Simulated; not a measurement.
# Reading a saddle point

A first-order saddle point of SiNH7O, closed shell, PBE0-D4/def2-TZVP, with one imaginary mode of 1340i cm⁻¹:

```xyz
10
angstrom
Si -0.1772 -0.5577 0.1321
O 1.4528 0.3882 -0.0916
H 0.3072 -1.7802 -0.5476
H -1.3127 -0.9488 1.0246
N -1.0313 0.6430 -0.7599
H 1.3769 -0.1079 0.9981
H 0.7678 -0.7015 1.6085
H 1.3276 1.3434 -0.0372
H -0.6740 1.0807 -1.5931
H -2.0371 0.6409 -0.7338
```

Computed with an electronic-structure code (basis: def2-TZVPP and def2-QZVPP); correlated methods freeze the cores. Extrapolation: Hartree–Fock as exp(−7.88 √X), correlation as X^−2.97.

(1) Which contacts change along the imaginary mode, and what lies on either side? (A judgement: the text doesn't fix the answer.)

(2) Which side is lower, and how far does the saddle lie above each? (Judge from chemistry; the value comes from the calculation.)

No T1 diagnostic of these runs exceeds 0.012.

## Answers

(1) Computed: The step is SiNH₅O ([NH2][SiH2][OH]) + H₂ → SiNH₅ ([NH2][SiH3]) + H₂O, with the molecules in contact on both sides. Shortening one way: Si1–H7, O2–H6; lengthening the same way: Si1–O2, H6–H7.
```json
{"pair": "Si1–H7", "one side (Å)": "3.96", "saddle (Å)": "1.76", "other side (Å)": "1.48"}
{"pair": "O2–H6", "one side (Å)": "2.68", "saddle (Å)": "1.20", "other side (Å)": "0.96"}
{"pair": "Si1–O2", "one side (Å)": "1.65", "saddle (Å)": "1.90", "other side (Å)": "3.77"}
{"pair": "H6–H7", "one side (Å)": "0.75", "saddle (Å)": "1.05", "other side (Å)": "3.74"}
```

(2) By the calculation: The side with Si1–O2, H6–H7 short is lower by 71.3 kJ/mol; the saddle lies 236.3 kJ/mol above it and 165.0 kJ/mol above the other (CCSD(T) at an estimated basis limit (MP2 extrapolated from triple and quadruple zeta, plus CCSD(T) − MP2 in triple zeta); electronic energies).

Labels in which every atom is bracketed show which atoms are joined, not bond orders.

For scale, one of the runs: CCSD(T)/def2-TZVPP, 202 basis functions, launched by `dft run in.yaml --threads 2 --pin off --events-out ev --progress --plain --max-ram 4352MiB`. Time: 100 s of wall clock on 2 CPU threads of an Arm Neoverse N1; the host was shared. Peak host memory: 2.5 GiB.
